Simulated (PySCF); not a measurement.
Predicted microwave data (PBE0-D3(BJ)/def2-SVP geometry optimisation, gas phase in PySCF) for one isomer of C5H4O:

| Item | Value |
| --- | --- |
| Rotational constants | A = 8171, B = 2624, C = 1986 MHz |
| Dipole components | \|μa\| = 3.44 D, \|μb\| = 2.47 D, \|μc\| = 0.00 D |
| Inertial defect | 0.00 u·Å² |
| κ | -0.79 |

Question: Which structure is it? (One computed conformer of each.)
A. `[CH2:1]=[C:2]=[C:3]=[CH:4][CH:5]=[O:6]` with C3–C4–C5–O6 180°
B. `[CH:1]#[C:2][CH2:3][CH:4]=[C:5]=[O:6]` with C2–C3–C4–C5 112°
C. `[CH:1]#[C:2]/[CH:3]=[CH:4]\[CH:5]=[O:6]` with C3–C4–C5–O6 180°
D. `[CH2:1]=[CH:2][c:3]1[cH:4][c:5]1=[O:6]` with C1–C2–C3–C4 180°
E. `CC#CC=C=O`
F. `[CH:1]#[C:2][C:3](=[CH2:4])[CH:5]=[O:6]` with C2–C3–C5–O6 180°

Answer: D. It is C=Cc1cc1=O, an asymmetric top, point group Cs. The candidates at the same level (rigid rotor, commonest isotopes):

```
     SMILES  A (MHz)  B (MHz)  C (MHz)  μa (D)  μb (D)  μc (D)  Δ (u·Å²)  point group                        rotor
C#C/C=C\C=O    10021     1985     1657    3.04    0.79    0.00      0.00           Cs  near-prolate asymmetric top
 C=Cc1cc1=O     8171     2624     1986    3.44    2.47    0.00      0.00           Cs               asymmetric top
  C#CCC=C=O    12898     1631     1550    0.89    0.85    0.31    -23.03           C1  near-prolate asymmetric top
C#CC(=C)C=O     8398     2442     1892    2.23    0.55    0.00      0.00           Cs               asymmetric top
  CC#CC=C=O    17696     1410     1317    1.06    0.54    0.01     -3.20      near Cs  near-prolate asymmetric top
 C=C=C=CC=O    29708     1377     1316    3.87    0.21    0.00      0.00           Cs  near-prolate asymmetric top
```

`C#CCC=C=O` has A 58 % too high; `C=C=C=CC=O` has A 264 % too high; `CC#CC=C=O` has A 117 % too high; `C#CC(=C)C=O` has B 7 % too low; `C#C/C=C\C=O` has B 24 % too low. In the right answer the mirror of this Cs structure is the ab plane, so μc vanishes by symmetry. No structure here is proved a minimum.

Run times: 6 timed runs behind this (PBE0-D3(BJ)/def2-SVP geometry optimisation; inputs of 10 atoms) needed 10 to 30 s of wall time each (median 17 s), on one thread of Arm Neoverse N1 (where recorded). Some hosts were shared with other jobs.
